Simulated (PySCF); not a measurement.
**CHFO (formyl fluoride) at MP2/STO-6G**

Aim: the vertical singlet–triplet gap of CHFO (formyl fluoride) at MP2/STO-6G, from 2 runs. Input form: a Python script.

Program for the calculation: PySCF 2.14.0.

4 further runs of the same task are left out: 4 set aside as unsound or not needed.

## Step 1: The structure to begin with

The species is CHFO (4 atoms), meant as a singlet with charge 0. SMILES: `O=CF`. Geometry: relaxed at PBE0-D4/def2-TZVP.

Bond lengths: O1–C2 1.174 Å, C2–F3 1.336 Å, C2–H4 1.097 Å. Angles: O1–C2–F3 122.9°, O1–C2–H4 127.8°, F3–C2–H4 109.3°.

## Step 2: The energy at MP2/STO-6G

The input, job.py:

```python
# formyl fluoride
from pyscf import gto, mp

system = gto.Mole()
system.atom = [
    ('O', (-0.889340, 0.201180, 0.827740)),
    ('C', (-0.046400, 0.067520, 0.021620)),
    ('F', (0.585200, -1.091810, -0.181820)),
    ('H', (0.350540, 0.823120, -0.667550)),
]
system.basis = 'sto-6g'
system.max_memory = 1860
system.verbose = 3
system.spin = 0
system.charge = 0
system.build()

mf = system.RHF()
mf.conv_tol = 1e-10
mf.kernel()
if not mf.converged:
    mf = mf.newton().run(mf.mo_coeff, mf.mo_occ)

pt = mp.MP2(mf, frozen=3).run()
etot = pt.e_tot
print(f'total energy: {etot:.8f} hartree')
```

The run is started by

```console
$ OMP_NUM_THREADS=1 python job.py
```

The log of the run:

```text
converged SCF energy = -211.835178856187
E(RMP2) = -211.96741562546  E_corr = -0.132236769273238
E(SCS-RMP2) = -211.970303472278  E_corr = -0.135124616091429
total energy: -211.96741563 hartree
```

Wall time 1.1 s (1 thread of Intel Xeon Platinum 8259CL at 2.50GHz (Skylake/Cascade Lake), shared host); peak memory 0.12 GiB.

## Step 3: The triplet, same level

The input, job.py:

```python
from pyscf import gto, mp

mol = gto.M(
    atom='''
O     -1.680609     0.380175     1.564202
C     -0.087683     0.127594     0.040856
F      1.105868    -2.063222    -0.343590
H      0.662425     1.555471    -1.261487
''',
    max_memory=1860,
    basis='sto-6g',
    charge=0,
    verbose=4,
    unit='bohr',
    spin=2,
)

calc0 = mol.UHF()
calc0.conv_tol = 1e-10
calc0.kernel()
if not calc0.converged:
    calc0 = calc0.newton().run(calc0.mo_coeff, calc0.mo_occ)

pt = mp.MP2(calc0, frozen=3).run()
e_final = pt.e_tot
print(f'total energy: {e_final:.8f} hartree')
```

The run is started by

```console
$ OMP_NUM_THREADS=1 python job.py
```

The log of the run:

```text
PySCF version 2.14.0

[INPUT] num. atoms = 4
[INPUT] num. electrons = 24
[INPUT] charge = 0
[INPUT] spin (= nelec alpha-beta = 2S) = 2
[INPUT] symmetry False subgroup None
[INPUT] Mole.unit = bohr
[INPUT] Symbol           X                Y                Z      unit          X                Y                Z       unit  Magmom
[INPUT]  1 O     -0.889339983267   0.201179946162   0.827740051675 AA   -1.680609000000   0.380175000000   1.564202000000 Bohr   0.0
[INPUT]  2 C     -0.046399845385   0.067519837050   0.021620064129 AA   -0.087683000000   0.127594000000   0.040856000000 Bohr   0.0
[INPUT]  3 F      0.585200143886  -1.091810063469  -0.181819997900 AA    1.105868000000  -2.063222000000  -0.343590000000 Bohr   0.0
[INPUT]  4 H      0.350540213944   0.823119805447  -0.667550172272 AA    0.662425000000   1.555471000000  -1.261487000000 Bohr   0.0

nuclear repulsion = 67.665501816448
number of shells = 10
number of NR pGTOs = 96
number of NR cGTOs = 16
basis = sto-6g
ecp = {}

******** <class 'pyscf.scf.uhf.UHF'> ********
method = UHF
initial guess = minao
damping factor = 0
level_shift factor = 0
DIIS = <class 'pyscf.scf.diis.CDIIS'>
diis_start_cycle = 1
diis_space = 8
diis_damp = 0
SCF conv_tol = 1e-10
SCF conv_tol_grad = None
SCF max_cycles = 50
direct_scf = True
direct_scf_tol = 1e-13
number electrons alpha = 13  beta = 11
Set gradient conv threshold to 1e-05
init E= -212.339707863058
[... the frontier-level lines of each cycle are left out ...]


cycle= 1 E= -211.573449852854  delta_E= 0.766  |g|= 0.342  |ddm|=  2.1
cycle= 2 E= -211.681426958971  delta_E= -0.108  |g|= 0.136  |ddm|= 0.549
cycle= 3 E= -211.698212736473  delta_E= -0.0168  |g|= 0.0564  |ddm|= 0.182
cycle= 4 E= -211.705680345508  delta_E= -0.00747  |g|= 0.0241  |ddm|= 0.15
cycle= 5 E= -211.70740331841  delta_E= -0.00172  |g|= 0.0143  |ddm|= 0.0731
cycle= 6 E= -211.708289800854  delta_E= -0.000886  |g|= 0.0054  |ddm|= 0.0803
cycle= 7 E= -211.708407330788  delta_E= -0.000118  |g|= 0.0026  |ddm|= 0.0257
cycle= 8 E= -211.708433851094  delta_E= -2.65e-05  |g|= 0.00137  |ddm|= 0.0134
cycle= 9 E= -211.708440159296  delta_E= -6.31e-06  |g|= 0.000456  |ddm|= 0.00673
cycle= 10 E= -211.708440754212  delta_E= -5.95e-07  |g|= 0.000149  |ddm|= 0.0022
cycle= 11 E= -211.708440803377  delta_E= -4.92e-08  |g|= 5.66e-05  |ddm|= 0.000537
cycle= 12 E= -211.708440811061  delta_E= -7.68e-09  |g|= 1.63e-05  |ddm|= 0.000239
cycle= 13 E= -211.708440811566  delta_E= -5.05e-10  |g|= 4.26e-06  |ddm|= 5.93e-05
cycle= 14 E= -211.708440811596  delta_E= -3.09e-11  |g|= 6.07e-07  |ddm|= 1.53e-05
Extra cycle  E= -211.708440811597  delta_E= -3.41e-13  |g|= 2.74e-07  |ddm|= 9.88e-07
converged SCF energy = -211.708440811597  <S^2> = 2.004746  2S+1 = 3.0031623

******** <class 'pyscf.mp.ump2.UMP2'> ********
nocc = (np.int64(10), np.int64(8)), nmo = (13, 13)
frozen orbitals 3
E(UMP2) = -211.77677501646  E_corr = -0.0683342048630443
E(SCS-UMP2) = -211.77986439347  E_corr = -0.0714235818734376
E_corr(same-spin) = -0.0122047661102486
E_corr(oppo-spin) = -0.0561294387527956
total energy: -211.77677502 hartree
```

It took 1.1 s on 1 thread of Intel Xeon Platinum 8259CL at 2.50GHz (Skylake/Cascade Lake), shared host; peak memory 0.12 GiB.

## Step 4: Results

At MP2/STO-6G, 3 core orbitals frozen:

```
                                                           quantity          value
                                              singlet: total energy  -211.96742 Eh
                      singlet: dipole moment (Hartree–Fock density)         1.51 D
                       singlet: HOMO energy (Hartree–Fock orbitals)      -10.78 eV
                       singlet: LUMO energy (Hartree–Fock orbitals)        7.60 eV
                     singlet: HOMO–LUMO gap (Hartree–Fock orbitals)       18.38 eV
               singlet: correlation energy (3 core orbitals frozen)     -132.2 mEh
                                              triplet: total energy  -211.77678 Eh
                      triplet: dipole moment (Hartree–Fock density)         0.93 D
triplet: HOMO energy (Hartree–Fock orbitals) (highest over α and β)       -5.95 eV
 triplet: LUMO energy (Hartree–Fock orbitals) (lowest over α and β)        5.20 eV
               triplet: correlation energy (3 core orbitals frozen)      -68.3 mEh
                         triplet: ⟨S²⟩ of the reference determinant          2.005
                   vertical energy of the triplet above the singlet       5.188 eV
```

What this shows: At this shape the triplet lies 5.19 eV (501 kJ/mol) above the singlet. In a minimal basis such a difference can be off by several eV, whatever the method. Mulliken charges (triplet) of the mean-field density run from -0.13 on F3 to +0.13 on C2; they depend strongly on the basis.
